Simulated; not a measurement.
in.yaml

```yaml
crystal:
  periodic: [false, false, false]
  atoms:
    - {symbol: C, position_ang: [-0.010612, -0.238780, 2.227223]}
    - {symbol: Ge, position_ang: [-0.011445, 0.070864, 0.399664]}
    - {symbol: Si, position_ang: [0.036519, -0.129317, -1.920227]}
    - {symbol: H, position_ang: [-0.066258, 1.341658, -1.836975]}
basis:
  gaussian: {orbitals: cc-pVDZ}
magnetization: {spin_polarized: true, initial_magnetization: 1}
hamiltonian: {xc: {name: r2SCAN}}
output: {forces: true}
```

```sh
$ dft run in.yaml --threads 1 --pin off --events-out ev --progress --plain --max-ram 2393MiB
```

Log:

```
851 factors; their error is unknown
mean field evaluation 1: about -65428.4013 eV, gradient 4.1e1 eV
mean field evaluation 2: about -65316.8310 eV, gradient 9.1e1 eV
mean field evaluation 4: about -65433.2618 eV, gradient 2.6e1 eV
mean field evaluation 8: about -65439.8563 eV, gradient 4.2e-1 eV
mean field evaluation 16: about -65439.8954 eV, gradient 5.9e-2 eV
mean field evaluation 32: about -65439.8956 eV, gradient 3.9e-5 eV
mean field evaluation 64: about -65439.8545 eV, gradient 1.3e0 eV
mean field evaluation 96: about -65439.4789 eV, gradient 5.2e0 eV
mean field -65439.89561313 eV, -2404.8718070281 hartree, gradient 9.4e-6 eV, S^2 1.128300; 10 other end points of the search recorded, 0 dependent functions left out
the calculation of the forces begins
reference -65439.89562276 eV, -2404.8718073821 hartree; 27, 26 occupied and 37, 38 virtual orbitals, 851 factors
Total energy: -65439.89562276 eV, -2404.8718073821 hartree
Atom 0 at    -0.010612    -0.238780     2.227223 Å, force     0.003206    -0.057766     0.058470 eV/Å
Atom 1 at    -0.011445     0.070864     0.399664 Å, force     0.000467     0.056262    -0.293771 eV/Å
Atom 2 at     0.036519    -0.129317    -1.920227 Å, force     0.077507    -1.163123     0.199199 eV/Å
Atom 3 at    -0.066258     1.341658    -1.836975 Å, force    -0.081181     1.164627     0.036102 eV/Å
Dipole moment:    -0.006452     0.168854    -0.479240 e Å
```

Forces (eV/Å):
```
C    0.003 -0.058  0.058
Ge   0.000  0.056 -0.294
Si   0.078 -1.163  0.199
H   -0.081  1.165  0.036
```

Ran on 1 thread of Arm Neoverse N1, shared host: 68 s wall, 0.17 GiB peak host memory.
